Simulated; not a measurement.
Input file:

```yaml
crystal:
  periodic: [false, false, false]
  atoms:
    - {symbol: Si, position_ang: [0.000000, 0.000000, 0.000000]}
    - {symbol: Cl, position_ang: [0.000000, 0.000000, 2.067100]}
basis:
  gaussian: {orbitals: def2-mTZVP}
magnetization: {spin_polarized: true, initial_magnetization: 1}
hamiltonian: {xc: hf}
output: {forces: true, orbitals: {seedname: orbitals}}
```

```sh
$ dft run in.yaml --threads 1 --pin off --events-out ev --progress --plain --max-ram 2393MiB
```

Log:

```
366 factors; integrals over basis functions are off by at most 1.4e-3 eV
mean field evaluation 1: about -20365.1460 eV, gradient 8.0e0 eV
mean field evaluation 2: about -20365.1476 eV, gradient 8.0e0 eV
mean field evaluation 4: about -20365.7269 eV, gradient 1.2e0 eV
mean field evaluation 8: about -20365.7548 eV, gradient 8.6e-4 eV
mean field evaluation 16: about -20365.6428 eV, gradient 9.7e-1 eV
mean field evaluation 32: about -20365.6371 eV, gradient 3.6e0 eV
mean field -20365.75484172 eV, -748.4276860290 hartree, gradient 1.1e-5 eV, S^2 0.761974; 0 other end points of the search recorded, 0 dependent functions left out
the calculation of the forces begins
reference -20365.75484172 eV, -748.4276860290 hartree; 16, 15 occupied and 28, 29 virtual orbitals, 366 factors
Total energy: -20365.75484172 eV, -748.4276860290 hartree
Atom 0 at     0.000000     0.000000     0.000000 Å, force    -0.000000     0.000000    -0.406179 eV/Å
Atom 1 at     0.000000     0.000000     2.067100 Å, force     0.000000     0.000000     0.406179 eV/Å
Dipole moment:     0.000000     0.000000    -0.293539 e Å
```

Forces (eV/Å):
```
Si   0.000  0.000 -0.406
Cl   0.000  0.000  0.406
```

Ran on 1 thread of Arm Neoverse V2, shared host: 0.39 s wall, 0.07 GiB peak host memory.
